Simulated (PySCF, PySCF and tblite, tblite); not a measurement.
# C4H9NO: a path driven as rotation about a bond, and NMR exchange, part 2 of 3

PySCF and tblite. Atoms count from 0.

### Step 8. Shieldings, start: PBE0/pcSseg-1

Job settings and geometry (Å):

```
{"job": {"kind": "nmr", "xc": "PBE0", "basis": "pcSseg-1", "pop": false}, "charge": 0, "multiplicity": 1}
C      1.891383     0.315903     0.651642
C      0.866612    -0.674606     0.115438
O      1.150155    -1.854015    -0.020615
N     -0.378741    -0.180968    -0.208991
C     -1.402366    -1.101905    -0.665315
C     -0.806660     1.186481    -0.009740
H      1.547758     0.801930     1.578270
H      2.118079     1.107881    -0.079854
H      2.807796    -0.247864     0.861009
H     -0.954099    -2.097171    -0.762588
H     -2.241534    -1.150100     0.053153
H     -1.807435    -0.782325    -1.641972
H      0.045423     1.856517     0.145988
H     -1.355404     1.544526    -0.897937
H     -1.485380     1.283706     0.859601
```

Log:

```text
coarse grid: 12072 points
cycle   1  E = -287.2756301362  dE =  6.900e-01  |g| = 8.382e-01  |ddm| = 3.223e+00
cycle   2  E = -286.7500558272  dE =  5.256e-01  |g| = 1.824e+00  |ddm| = 2.572e+00
cycle   3  E = -287.4106112921  dE = -6.606e-01  |g| = 1.751e-01  |ddm| = 2.029e+00
cycle   4  E = -287.4167245912  dE = -6.113e-03  |g| = 7.948e-02  |ddm| = 1.916e-01
cycle   5  E = -287.4180323629  dE = -1.308e-03  |g| = 2.179e-02  |ddm| = 5.996e-02
cycle   6  E = -287.4181271414  dE = -9.478e-05  |g| = 5.491e-03  |ddm| = 1.609e-02
cycle   7  E = -287.4181331378  dE = -5.996e-06  |g| = 1.089e-03  |ddm| = 4.100e-03
final grid: 115384 points
cycle   8  E = -287.4631547908  dE = -1.750e-05  |g| = 1.274e-02  |ddm| = 2.420e-02
cycle   9  E = -287.4630697829  dE =  8.501e-05  |g| = 2.457e-02  |ddm| = 2.650e-02
cycle  10  E = -287.4631867129  dE = -1.169e-04  |g| = 2.652e-03  |ddm| = 1.910e-02
cycle  11  E = -287.4631881805  dE = -1.468e-06  |g| = 2.064e-04  |ddm| = 1.830e-03
cycle  12  E = -287.4631881870  dE = -6.437e-09  |g| = 1.176e-04  |ddm| = 2.739e-04
cycle  13  E = -287.4631881897  dE = -2.716e-09  |g| = 2.969e-05  |ddm| = 1.039e-04
cycle  14  E = -287.4631881899  dE = -1.804e-10  |g| = 7.464e-06  |ddm| = 2.611e-05
converged SCF energy = -287.4631881899

GIAO shielding tensors (ppm)
atom      isotropic    diamagn.    paramagn.     s11        s22        s33       span
  0 C      160.922     251.066     -90.144    143.593    155.331    183.841     40.248
  1 C       14.656     246.922    -232.266    -73.579     30.209     87.338    160.917
  2 O     -108.621     400.891    -509.513   -421.390   -204.051    299.577    720.968
  3 N      144.930     332.637    -187.707     30.961    166.504    237.325    206.363
  4 C      150.954     245.697     -94.744    123.538    145.715    183.608     60.070
  5 C      146.786     246.610     -99.825    127.827    130.321    182.209     54.382
  6 H       29.350      30.206      -0.856     25.364     29.115     33.571      8.207
  7 H       29.224      30.041      -0.818     25.258     28.887     33.527      8.269
  8 H       29.316      28.321       0.995     25.193     28.014     34.741      9.548
  9 H       26.603      30.142      -3.540     21.447     27.133     31.228      9.781
 10 H       29.219      29.459      -0.240     24.657     27.118     35.884     11.227
 11 H       29.272      29.470      -0.198     24.635     27.352     35.828     11.193
 12 H       28.151      31.467      -3.316     23.509     29.062     31.882      8.373
 13 H       28.694      30.073      -1.380     24.687     26.645     34.750     10.063
 14 H       28.538      30.075      -1.536     24.716     26.033     34.866     10.150
```

Run time: 16 s. Hardware: 1 thread of Intel Xeon Platinum 8488C, shared host; peak memory 0.72 GiB.

This run: HOMO -6.87 eV, LUMO 0.84 eV; dipole 3.91 D.

### Step 9. Shieldings, saddle of leg 1: PBE0/pcSseg-1

Job settings and geometry (Å):

```
{"job": {"kind": "nmr", "xc": "PBE0", "basis": "pcSseg-1", "pop": false}, "charge": 0, "multiplicity": 1}
C      1.965272    -0.061568     0.770971
C      0.928914    -0.027256    -0.320190
O      1.187519    -0.031739    -1.497446
N     -0.432320     0.012413     0.180351
C     -1.174505    -1.176679    -0.224557
C     -1.101090     1.246714    -0.217272
H      1.837971     0.821706     1.417592
H      2.980258    -0.091466     0.354269
H      1.784359    -0.938676     1.413281
H     -0.646037    -2.082770     0.111801
H     -2.164302    -1.166864     0.258090
H     -1.317821    -1.248328    -1.322265
H     -0.519157     2.117128     0.124957
H     -1.239056     1.333725    -1.314556
H     -2.090004     1.293661     0.264976
```

Log:

```text
coarse grid: 12072 points
cycle   1  E = -287.2600406395  dE =  6.283e-01  |g| = 8.025e-01  |ddm| = 3.232e+00
cycle   2  E = -286.8878803086  dE =  3.722e-01  |g| = 1.619e+00  |ddm| = 1.871e+00
cycle   3  E = -287.3835011124  dE = -4.956e-01  |g| = 1.682e-01  |ddm| = 1.425e+00
cycle   4  E = -287.3894843556  dE = -5.983e-03  |g| = 6.323e-02  |ddm| = 1.921e-01
cycle   5  E = -287.3902963168  dE = -8.120e-04  |g| = 1.674e-02  |ddm| = 5.410e-02
cycle   6  E = -287.3903486203  dE = -5.230e-05  |g| = 4.607e-03  |ddm| = 1.257e-02
cycle   7  E = -287.3903527287  dE = -4.108e-06  |g| = 1.087e-03  |ddm| = 3.875e-03
final grid: 115384 points
cycle   8  E = -287.4348969129  dE = -8.590e-06  |g| = 1.375e-02  |ddm| = 2.308e-02
cycle   9  E = -287.4348001882  dE =  9.672e-05  |g| = 2.653e-02  |ddm| = 2.679e-02
cycle  10  E = -287.4349335903  dE = -1.334e-04  |g| = 2.529e-03  |ddm| = 1.880e-02
cycle  11  E = -287.4349349458  dE = -1.356e-06  |g| = 1.462e-04  |ddm| = 1.640e-03
cycle  12  E = -287.4349349496  dE = -3.800e-09  |g| = 7.473e-05  |ddm| = 2.109e-04
cycle  13  E = -287.4349349508  dE = -1.197e-09  |g| = 1.661e-05  |ddm| = 7.798e-05
cycle  14  E = -287.4349349509  dE = -5.662e-11  |g| = 5.776e-06  |ddm| = 2.035e-05
converged SCF energy = -287.4349349509

GIAO shielding tensors (ppm)
atom      isotropic    diamagn.    paramagn.     s11        s22        s33       span
  0 C      154.809     250.067     -95.257    131.404    143.744    189.281     57.877
  1 C      -20.126     250.018    -270.144   -124.870    -12.590     77.082    201.952
  2 O     -288.510     401.827    -690.337   -750.621   -447.751    332.843   1083.465
  3 N      192.123     326.626    -134.503    139.187    185.026    252.158    112.971
  4 C      143.426     246.621    -103.195    116.564    131.722    181.990     65.426
  5 C      143.421     246.622    -103.201    116.554    131.712    181.996     65.443
  6 H       28.867      29.543      -0.676     25.621     28.615     32.365      6.744
  7 H       29.451      28.348       1.103     25.639     27.483     35.232      9.593
  8 H       28.866      29.543      -0.676     25.619     28.615     32.365      6.745
  9 H       29.012      30.345      -1.332     24.565     27.306     35.166     10.602
 10 H       29.230      30.089      -0.859     25.533     26.944     35.212      9.679
 11 H       28.963      30.171      -1.207     25.055     27.289     34.546      9.491
 12 H       29.012      30.345      -1.333     24.564     27.306     35.166     10.602
 13 H       28.964      30.171      -1.207     25.055     27.289     34.546      9.491
 14 H       29.230      30.089      -0.859     25.535     26.944     35.212      9.676
```

Run time: 21 s. Hardware: 1 thread of Intel Xeon Platinum 8488C, shared host; peak memory 0.73 GiB.

This run: HOMO -6.59 eV, LUMO -0.47 eV; dipole 2.05 D.

Orbitals, density, ELF and potential are computed afterwards from the orbital file.

Frontier orbitals at PBE0/pcSseg-1, with the share of their density that lies nearest to each atom:

| orbital | energy (eV) | lies on |
| --- | --- | --- |
| HOMO | -6.59 | N3 61 %; O2 11 %; H11, H13 about 7 % each |
| LUMO | -0.47 | C1 46 %; O2 31 % |

ELF in a plane through or near 6 of the atoms.

Values, 10 rows by 14 columns:
```
0.00 0.00 0.00 0.00 0.00 0.00 0.00 0.00 0.00 0.00 0.00 0.00 0.00 0.00
0.00 0.00 0.00 0.00 0.00 0.00 0.00 0.04 0.02 0.00 0.00 0.00 0.00 0.00
0.00 0.00 0.00 0.00 0.00 0.00 0.34 0.99 0.93 0.03 0.01 0.00 0.00 0.00
0.00 0.00 0.00 0.08 0.54 0.08 0.07 0.96 0.81 0.60 0.43 0.01 0.00 0.00
0.00 0.00 0.10 0.40 0.81 0.52 0.20 0.53 0.61 0.71 0.46 0.01 0.00 0.00
0.00 0.00 0.31 0.75 0.23 0.72 0.53 0.39 0.75 0.17 0.05 0.00 0.00 0.00
0.00 0.00 0.02 0.17 0.85 0.33 0.03 0.32 0.55 0.86 0.68 0.02 0.00 0.00
0.00 0.00 0.00 0.01 0.07 0.01 0.34 1.00 0.95 0.18 0.10 0.00 0.00 0.00
0.00 0.00 0.00 0.00 0.00 0.00 0.04 0.77 0.52 0.01 0.00 0.00 0.00 0.00
0.00 0.00 0.00 0.00 0.00 0.00 0.00 0.00 0.00 0.00 0.00 0.00 0.00 0.00
```
The map spans 11.1 Å across and 9.4 Å up, centred on the molecule. Atoms in the plane (x, y in Å): C0 (-2.1, 0.0), N3 (0.4, 0.0), C4 (1.2, -1.2), C5 (1.2, 1.2), H9 (0.5, -2.1), H12 (0.5, 2.1).

log10 of the density (e/Å³) in the same plane.

Ten even steps from '0' (-4.0) to '9' (1.2):
```
0000000000000000000000000000
0000000000000000000000000000
0000000000001222221000000000
0000000000012344432210000000
0000000111123556543321000000
0000012333334678765543100000
0000123444444678876653200000
0011345666555667987754210000
0012356777666778877654210000
0012456788777888766543200000
0012456788777888766543200000
0012356777766778877654210000
0011345666555667987754210000
0000123444444678876653210000
0000012333334678765543100000
0000000111123556543321000000
0000000000012344432210000000
0000000000001222221100000000
0000000000000000000000000000
0000000000000000000000000000
```
The map spans 11.1 Å across and 9.4 Å up, centred on the molecule. Atoms in the plane (x, y in Å): C0 (-2.1, 0.0), N3 (0.4, 0.0), C4 (1.2, -1.2), C5 (1.2, 1.2), H9 (0.5, -2.1), H12 (0.5, 2.1).

On the surface of density 0.002 e/bohr³ the electrostatic potential runs from -1.63 V near O2 to 0.92 V near H6.

### Step 10. Single-point energy: PBE0/pcSseg-1

Job settings and geometry (Å):

```
{"job": {"kind": "sp", "xc": "PBE0", "basis": "pcSseg-1", "pop": false}, "charge": 0, "multiplicity": 1}
C      2.103218    -0.065743     0.701309
C      0.941679    -0.026993    -0.274812
O      1.102417    -0.026521    -1.466531
N     -0.387022     0.010929     0.293306
C     -0.686661     1.233375     1.016509
C     -0.759739    -1.196175     1.008258
H      2.084036     0.820940     1.355549
H      3.053680    -0.099023     0.154795
H      2.023622    -0.945768     1.359879
H     -0.384963     2.108072     0.420333
H     -1.774739     1.303332     1.178009
H     -0.197358     1.304029     2.014573
H     -0.509986    -2.083354     0.406658
H     -0.276698    -1.302396     2.006181
H     -1.850174    -1.202269     1.168426
```

Log:

```text
coarse grid: 12072 points
cycle   1  E = -287.2490539167  dE =  6.470e-01  |g| = 8.124e-01  |ddm| = 3.223e+00
cycle   2  E = -286.8578239300  dE =  3.912e-01  |g| = 1.650e+00  |ddm| = 2.028e+00
cycle   3  E = -287.3778479186  dE = -5.200e-01  |g| = 1.627e-01  |ddm| = 1.538e+00
cycle   4  E = -287.3833825047  dE = -5.535e-03  |g| = 6.579e-02  |ddm| = 1.905e-01
cycle   5  E = -287.3842768548  dE = -8.944e-04  |g| = 1.661e-02  |ddm| = 5.862e-02
cycle   6  E = -287.3843275129  dE = -5.066e-05  |g| = 5.113e-03  |ddm| = 1.357e-02
cycle   7  E = -287.3843324475  dE = -4.935e-06  |g| = 1.185e-03  |ddm| = 4.156e-03
final grid: 115384 points
cycle   8  E = -287.4295563638  dE = -1.752e-05  |g| = 1.419e-02  |ddm| = 2.706e-02
cycle   9  E = -287.4294514101  dE =  1.050e-04  |g| = 2.753e-02  |ddm| = 2.841e-02
cycle  10  E = -287.4295956467  dE = -1.442e-04  |g| = 2.505e-03  |ddm| = 1.969e-02
cycle  11  E = -287.4295969741  dE = -1.327e-06  |g| = 1.697e-04  |ddm| = 1.642e-03
cycle  12  E = -287.4295969801  dE = -6.012e-09  |g| = 6.617e-05  |ddm| = 2.406e-04
cycle  13  E = -287.4295969811  dE = -9.945e-10  |g| = 1.827e-05  |ddm| = 8.616e-05
converged SCF energy = -287.4295969811
```

It took 8.7 s on 1 thread of Intel Xeon Platinum 8488C, shared host; peak memory 0.57 GiB.

In short: HOMO -6.55 eV, LUMO -0.44 eV; dipole 3.48 D.

### Step 11. The path in numbers

Job settings and geometry (Å):

```
{"job": {"smiles": "CC(=O)N(C)C", "charge": 0, "mult": 1, "motion": "rotation", "what": "amide", "atoms": [1, 3], "drives": [{"terms": [["t", [0, 1, 3, 4], 0.25], ["t", [0, 1, 3, 5], 0.25], ["t", [2, 1, 3, 4], 0.25], ["t", [2, 1, 3, 5], 0.25]], "by": 180, "n": 12}], "flip": [1, 3], "study": "path", "level": {"kind": "nmr", "xc": "PBE0", "basis": "pcSseg-1"}, "fields": [60, 300, 400], "first": 2, "seed": 311, "refine": {"xc": "B3LYP", "basis": "def2-SVP"}, "kind": "path"}, "charge": 0, "multiplicity": 1}
C      1.830375     0.312016     0.704858
C      0.850942    -0.681310     0.117818
O      1.137895    -1.851613    -0.047362
N     -0.365092    -0.185041    -0.221888
C     -1.381218    -1.084263    -0.719206
C     -0.766497     1.182861    -0.002150
H      1.405976     0.810093     1.573174
H      2.102791     1.061787    -0.035055
H      2.724691    -0.229221     1.000434
H     -0.940512    -2.076616    -0.791337
H     -2.234575    -1.115736    -0.037554
H     -1.722071    -0.766765    -1.707060
H      0.009601     1.877441    -0.322239
H     -1.663279     1.381466    -0.586573
H     -0.993442     1.372891     1.052227
```

Log:

```text
stationary points (kcal/mol above the start)
  n  kind          group   xTB      DFT    lowest mode
  0  minimum      C1       0.00     0.00      66.6
  1  saddle       Cs      16.19    17.72    -117.7
  2  saddle       Cs      19.12    20.87    -133.0
  3  minimum      C1       0.00     0.00      67.9

GFN2-xTB energies: T/K, barrier G, reaction G (kcal/mol), k forward, k back (1/s)
 150.00    15.66     0.01   4.71e-11   4.79e-11
 200.00    15.76     0.01   2.52e-05   2.56e-05
 250.00    15.86     0.01     0.0712      0.072
 298.15    15.97     0.00       12.3       12.4
 350.00    16.10     0.00        660        664
 400.00    16.22     0.00   1.17e+04   1.18e+04
 500.00    16.49     0.00   6.77e+05   6.79e+05

B3LYP-D3(BJ)/def2-SVP energies: T/K, barrier G, reaction G (kcal/mol), k forward, k back (1/s)
 150.00    16.97     0.00   5.99e-13   6.08e-13
 200.00    17.06     0.00   9.56e-07   9.67e-07
 250.00    17.16     0.00    0.00519    0.00524
 298.15    17.27     0.00       1.37       1.38
 350.00    17.40     0.00        102        102
 400.00    17.52     0.00   2.28e+03    2.3e+03
 500.00    17.79     0.00   1.84e+05   1.84e+05

PBE0/pcSseg-1 + D3(BJ) energies: T/K, barrier G, reaction G (kcal/mol), k forward, k back (1/s)
 150.00    17.20     0.00   2.76e-13   2.81e-13
 200.00    17.29     0.00   5.35e-07   5.41e-07
 250.00    17.39     0.00    0.00326    0.00329
 298.15    17.50     0.00      0.926      0.933
 350.00    17.63     0.00       72.6       73.1
 400.00    17.75     0.00   1.69e+03    1.7e+03
 500.00    18.02     0.00   1.43e+05   1.44e+05
```

Barriers by level (kcal/mol; entropies in cal/(mol K)). Zero-point and thermal terms come from xTB in every row. ΔG‡ leaves symmetry out; the rate counts one path and all 2 saddles; effective ΔG‡, where given, is the barrier that would give that rate by Eyring's equation alone:

```csv
level,ΔE‡,with zero-point,ΔH‡,ΔS‡,ΔG‡ (298 K),ΔE of reaction,k at 298 K (1/s),effective ΔG‡
GFN2-xTB,16.19,15.49,15.05,-3.1,15.97,0.00,12,15.97
B3LYP-D3(BJ)/def2-SVP,17.49,16.79,16.35,-3.1,17.27,0.00,1.4,17.27
PBE0/pcSseg-1 + D3(BJ),17.72,17.02,16.58,-3.1,17.50,0.00,0.93,17.50
```

Sites that the driver pairs across this motion, and where their lines would merge (no couplings; faster rotations or exchange between molecules can average them sooner):

```csv
nucleus,sites: shielding (ppm),proton frequency (MHz),spread (Hz),coalescence (K),lines at 298 K
13C,C4: 151.0; C5: 146.8,60,63,359,2
13C,C4: 151.0; C5: 146.8,300,314,385,2
13C,C4: 151.0; C5: 146.8,400,419,390,2
1H,"H9, H10, H11: 28.36; H12, H13, H14: 28.46",60,6,326,2
1H,"H9, H10, H11: 28.36; H12, H13, H14: 28.46",300,29,348,2
1H,"H9, H10, H11: 28.36; H12, H13, H14: 28.46",400,39,352,2
```

(Part 2 of 3 ends here.)
